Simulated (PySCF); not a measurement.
Isomers of C3H6N2.

All values: PBE0/pcSseg-1 (PySCF) at GFN2-xTB geometries, gas phase, one conformer each.

**Question.** Rank by LUMO energy, highest first.
A. `[CH2:1]=[N:2]/[N:3]=[CH:4]\[CH3:5]` with C1–N2–N3–C4 -101°
B. `[CH:1]1=[N:2][NH:3][CH2:4][CH2:5]1` with C1–N2–N3–C4 -11°, N2–N3–C4–C5 14°, N3–C4–C5–C1 -11°, N2–C1–C5–C4 5°
C. `CN(C)C#N`
D. `[NH2:1][CH2:2][C@H:3]1[CH:4]=[N:5]1` with H–N1–C2–C3 61° and -57°, N1–C2–C3–C4 -136°

**Answer.** C (0.95 eV), B (0.55 eV), A (-0.18 eV), D (-0.63 eV).

**Question.** Rank by the highest Hirshfeld charge on any atom, highest value first.
A. `[NH2:1][CH2:2][C@H:3]1[CH:4]=[N:5]1` with H–N1–C2–C3 61° and -57°, N1–C2–C3–C4 -136°
B. `[CH2:1]=[CH:2]/[CH:3]=[N:4]/[NH2:5]` with C1–C2–C3–N4 179°, C3–N4–N5–H 17° and 158°
C. `[CH2:1]=[N:2]/[N:3]=[CH:4]\[CH3:5]` with C1–N2–N3–C4 -101°

**Answer.** B (+0.134 e), A (+0.107 e), C (+0.052 e).

**Question.** Rank by dipole moment, lowest first.
A. `CN(C)C#N`
B. `[NH2:1][CH2:2][C@H:3]1[CH:4]=[N:5]1` with H–N1–C2–C3 61° and -57°, N1–C2–C3–C4 -136°
C. `[CH2:1]=[N:2]/[N:3]=[CH:4]\[CH3:5]` with C1–N2–N3–C4 -101°

**Answer.** C (2.05 D), B (2.27 D), A (5.00 D).

All values together:

```tsv
SMILES	μ (D)	HOMO (eV)	LUMO (eV)	lowest IAO charge (e)	highest IAO charge (e)	lowest Hirshfeld charge (e)	highest Hirshfeld charge (e)
C=C/C=N/N	2.14	-6.11	-0.63	-0.397 (N)	+0.285 (H)	-0.147 (N)	+0.134 (H)
C1=NNCC1	2.42	-5.98	0.55	-0.304 (C)	+0.272 (H)	-0.130 (N)	+0.126 (H)
C=N/N=C\C	2.05	-6.88	-0.18	-0.459 (C)	+0.161 (H)	-0.121 (C)	+0.052 (H)
CN(C)C#N	5.00	-6.97	0.95	-0.330 (N)	+0.203 (C)	-0.283 (N)	+0.103 (C)
NC[C@H]1C=N1	2.27	-6.69	-0.63	-0.572 (N)	+0.246 (H)	-0.244 (N)	+0.107 (H)
```

Conformers: `[CH2:1]=[CH:2]/[CH:3]=[N:4]/[NH2:5]` with C1–C2–C3–N4 179°, C3–N4–N5–H 17° and 158°; `[CH:1]1=[N:2][NH:3][CH2:4][CH2:5]1` with C1–N2–N3–C4 -11°, N2–N3–C4–C5 14°, N3–C4–C5–C1 -11°, N2–C1–C5–C4 5°; `[CH2:1]=[N:2]/[N:3]=[CH:4]\[CH3:5]` with C1–N2–N3–C4 -101°; `[NH2:1][CH2:2][C@H:3]1[CH:4]=[N:5]1` with H–N1–C2–C3 61° and -57°, N1–C2–C3–C4 -136°.

Run times: 5 timed runs behind this (PBE0/pcSseg-1 NMR shielding; inputs of 11 atoms) took 5.4 to 31 s of wall time each (median 7.6 s), on one thread of Arm Neoverse V1 or Arm Neoverse V2 (where recorded). Some hosts were shared with other jobs.
